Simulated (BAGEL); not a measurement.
# NO+ (nitrosonium): HF/aug-cc-pVTZ (density fitting with qzvpp-jkfit)

Aim: the vertical singlet–triplet gap of NO+ (nitrosonium) at HF/aug-cc-pVTZ (density fitting with qzvpp-jkfit), from 2 runs. 

The results are computed with BAGEL 1.2.2.

### 1 The system as given

NO+: 2 atoms, total charge +1, spin state singlet. SMILES: `N#[O+]`. Geometry: the measured bond length.

Bond lengths: N1–O2 1.063 Å.

### 2 The energy at HF/aug-cc-pVTZ (density fitting with qzvpp-jkfit)

Contents of calc.json:

```json
{ "bagel" : [

{
  "title" : "molecule",
  "basis" : "aug-cc-pvtz.json",
  "df_basis" : "qzvpp-jkfit",
  "angstrom" : true,
  "geometry" : [
    { "atom" : "N", "xyz" : [    0.000000,    0.000000,    0.000000 ] },
    { "atom" : "O", "xyz" : [    0.000000,    0.000000,    1.063220 ] }
  ]
},
{
  "title" : "hf",
  "charge" : 1
},
{
  "title" : "print",
  "file" : "orbitals.molden",
  "orbitals" : true
}

]}
```

The basis set aug-cc-pVTZ is read from a file made from the Basis Set Exchange's data (not shown).

On the command line:

```bash
$ BAGEL_NUM_THREADS=1 BAGEL calc.json > calc.out
```

The log of the run:

```text
* using 1 threads per process

  ===============================================================
  ===============================================================

  *** Geometry ***

  { "atom" : "N", "xyz" : [      0.000000,      0.000000,      0.000000 ] },
  { "atom" : "O", "xyz" : [      0.000000,      0.000000,      2.009195 ] },

  Number of auxiliary basis functions:      154

  Since a DF basis is specified, we compute 2- and 3-index integrals:
    o Being stored without compression. Storage requirement is 0.010 GB

  Number of basis functions:       92
  Number of electrons      :       15

    * METHOD: MOLECULE                             0.03

  *** RHF ***

  === Nuclear Repulsion ===
    27.8718645224

      * DIIS with orbital gradients will be used.

  === RHF iteration (aug-cc-pvtz.json) ===
      0       -128.93265580          0.01198882           0.00
      1       -128.95683586          0.00726146           0.01
      2       -128.96476804          0.00257998           0.01
      3       -128.96611294          0.00033182           0.01
      4       -128.96614150          0.00004857           0.01
      5       -128.96614230          0.00000876           0.01
      6       -128.96614235          0.00000271           0.01
      7       -128.96614235          0.00000028           0.01
      8       -128.96614235          0.00000008           0.01
      9       -128.96614235          0.00000004           0.01
     10       -128.96614235          0.00000001           0.01
    * SCF iteration converged.

    * Permanent dipole moment:
           (   -0.000000,     0.000000,     0.253278) a.u.

    * METHOD: HF                                   0.11

    * METHOD: PRINT                                0.01

  ===============================================================
```

Run time: 0.32 s. Hardware: 1 thread of Arm Neoverse V2, shared host.

### 3 The triplet

Contents of input.json:

```json
{ "bagel": [

{
  "title": "molecule",
  "basis": "aug-cc-pvtz.json",
  "df_basis": "qzvpp-jkfit",
  "angstrom": true,
  "geometry": [
    { "atom": "N", "xyz": [       0.000000,       0.000000,       0.000000 ] },
    { "atom": "O", "xyz": [       0.000000,       0.000000,       1.063220 ] }
  ]
},

{ "title": "uhf", "charge": 1, "nopen": 2 },

{ "title": "print", "file": "orbitals.molden", "orbitals": true }

]}
```

The basis set aug-cc-pVTZ is read from a file made from the Basis Set Exchange's data (not shown).

On the command line:

```bash
$ BAGEL_NUM_THREADS=1 BAGEL input.json > input.out
```

The log of the run:

```text
* using 1 threads per process

  ===============================================================
  ===============================================================

  *** Geometry ***

  { "atom" : "N", "xyz" : [      0.000000,      0.000000,      0.000000 ] },
  { "atom" : "O", "xyz" : [      0.000000,      0.000000,      2.009195 ] },

  Number of auxiliary basis functions:      154

  Since a DF basis is specified, we compute 2- and 3-index integrals:
    o Being stored without compression. Storage requirement is 0.010 GB

  Number of basis functions:       92
  Number of electrons      :       15

    * METHOD: MOLECULE                             0.03

  *** Open-shell HF ***

  === Nuclear Repulsion ===
    27.8718645224

      * DIIS with orbital gradients will be used.

  === UHF iteration (aug-cc-pvtz.json) ===
      0       -128.63465943          0.02305510           0.01
      1       -128.68513245          0.01221986           0.01
      2       -128.69523695          0.01235632           0.01
      3       -128.70405426          0.00386588           0.01
      4       -128.71075308          0.00290497           0.01
      5       -128.71702915          0.00141934           0.01
      6       -128.71852928          0.00082277           0.01
      7       -128.72050949          0.00061106           0.01
      8       -128.72158590          0.00044661           0.01
      9       -128.72337779          0.00027668           0.01
     10       -128.72374944          0.00013380           0.01
     11       -128.72374705          0.00003882           0.01
     12       -128.72374381          0.00002389           0.01
     13       -128.72374946          0.00001761           0.01
     14       -128.72375079          0.00001566           0.01
     15       -128.72375286          0.00000628           0.01
     16       -128.72375324          0.00000176           0.01
     17       -128.72375324          0.00000055           0.01
     18       -128.72375324          0.00000024           0.01
     19       -128.72375324          0.00000007           0.01
     20       -128.72375324          0.00000002           0.01
     21       -128.72375324          0.00000001           0.01
    * SCF iteration converged.

    * S^2 (UHF) is 2.2315

    * Permanent dipole moment:
           (   -0.000000,     0.000000,     0.852605) a.u.

    * METHOD: UHF                                  0.34

    * METHOD: PRINT                                0.01

  ===============================================================
```

It took 0.54 s on 1 thread of Arm Neoverse V2, shared host.

### 4 Summary of results

At HF/aug-cc-pVTZ (density fitting with qzvpp-jkfit):

```
                                        quantity          value
                           singlet: total energy  -128.96614 Eh
                            singlet: HOMO energy      -30.99 eV
                            singlet: LUMO energy       -7.61 eV
                          singlet: HOMO–LUMO gap       23.39 eV
                           triplet: total energy  -128.72375 Eh
                                   triplet: ⟨S²⟩          2.232
vertical energy of the triplet above the singlet       6.596 eV
```

**Reading.** At this shape the triplet lies 6.60 eV (152 kcal/mol) above the singlet. ⟨S²⟩ (triplet) is 2.23 where a pure triplet has 2.00: the reference is spin-contaminated.
